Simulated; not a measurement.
Input (RPA@PBE/cc-pVQZ):

Input:
```yaml
crystal:
  periodic: [false, false, false]
  atoms:
    - {symbol: C, position_ang: [-0.00304735, 0.42791482, -0.00613070]}
    - {symbol: C, position_ang: [1.20001360, -0.09023937, 0.00044276]}
    - {symbol: F, position_ang: [-1.17652991, -0.15679382, 0.00308106]}
    - {symbol: H, position_ang: [1.34031919, -1.16762619, 0.01578439]}
    - {symbol: H, position_ang: [2.06665249, 0.55271791, -0.00938634]}
basis:
  gaussian:
    orbitals: cc-pVQZ
hamiltonian:
  xc: pbe
magnetization: {spin_polarized: true, initial_magnetization: 1}
correlation: {method: rpa, electrons: outside_noble_gas}
```

End of the output:

```
Functional definition: PBE
integrals: 0.47 GiB planned
1343 factors; integrals over basis functions are off by at most 9.2e-4 eV
mean field: 1.10 GiB planned
mean field evaluation 1: about -4809.0436 eV, gradient 4.2e1 eV
mean field evaluation 2: about -4809.0392 eV, gradient 4.2e1 eV
mean field evaluation 4: about -4815.3975 eV, gradient 2.0e1 eV
mean field evaluation 8: about -4817.1198 eV, gradient 6.1e-1 eV
mean field evaluation 16: about -4817.1214 eV, gradient 1.5e-4 eV
mean field -4817.12141494 eV, -177.0259468370 hartree, gradient 5.5e-6 eV, S^2 0.757515; 0 other end points of the search recorded, 0 dependent functions left out
3 core orbitals not correlated
reference -4796.77301568 eV, -176.2781569569 hartree; 9, 8 occupied and 213, 214 virtual orbitals, 1343 factors
Total energy: -4822.47029387 eV, -177.2225145119 hartree
```
